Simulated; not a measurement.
Voigt–Reuss–Hill shear modulus (GPa) of 37 elemental metals, computed with PBE (plane waves, PAW) and with PBEsol (plane waves, PAW). The set holds measured phases with no doubt noted on the run or the magnetic state but for the caveats below. 6 more of the class have both values but aren't in it, for one of these reasons: built or high-temperature cells, doubts on the run or the magnetic state, unlike cells, values of zero, layered or molecular crystals. Solids without a value at one level (not run, failed, or a magnetic order lost), or held back for tests, aren't counted.

Every twentieth of the way through the set, in order of the shift (worked out from unrounded values):

```csv
solid,PBE,PBEsol,shift (%)
hcp Zr,34.4,32.0,-7.1
fcc Ca,8.54,8.51,-0.3
hcp Be,162,165,+1.4
hcp Hf,56.2,57.1,+1.7
bcc Na,2.90,3.02,+4.0
hcp Sc,32.1,34.1,+6.4
hcp Re,176,189,+7.5
hcp Tc,143,155,+8.7
bcc Rb,0.88,0.96,+9.2
hcp Ru,197,217,+10.3
fcc Al,24.3,27.0,+11.2
bcc Cs,0.62,0.69,+11.9
fcc Pb,10.9,12.4,+14.1
fcc Ni,98.6,113,+14.8
double-hcp La,17.0,19.8,+16.7
hcp Co,104,122,+18.1
fcc Pd,41.6,51.2,+23
hcp Zn,41.8,52.2,+25
hcp Tl,4.74,5.99,+26
fcc Ag,27.9,37.0,+33
hcp Cd,13.6,24.6,+81
```

The shift from PBE to PBEsol has a median of +11.2 %, and eight in ten lie between +0.7 % and +27 %; PBEsol is the larger in 33 of 37. Each level is at its own cell, so the shift holds the change of volume too.

The program's runs of these crystals have no spin polarisation, but for bcc Fe, hcp Co, fcc Ni.

Density-functional runs with spin start from parallel moments for bcc Fe, parallel moments for hcp Co, parallel moments for fcc Ni.

Spin–orbit coupling is left out, also for the solids with elements from indium on (fcc Pt, hcp Os, bcc Ba, white tin (β-Sn), double-hcp La, hcp Tl, fcc Ir, hcp Re, bcc Cs, hcp Hf and 3 more); its size isn't shown.

Each level is taken at its own relaxed cell. The program's density-functional and Hartree–Fock values are scalar-relativistic unless marked +SOC, with PAW data made under PBE.
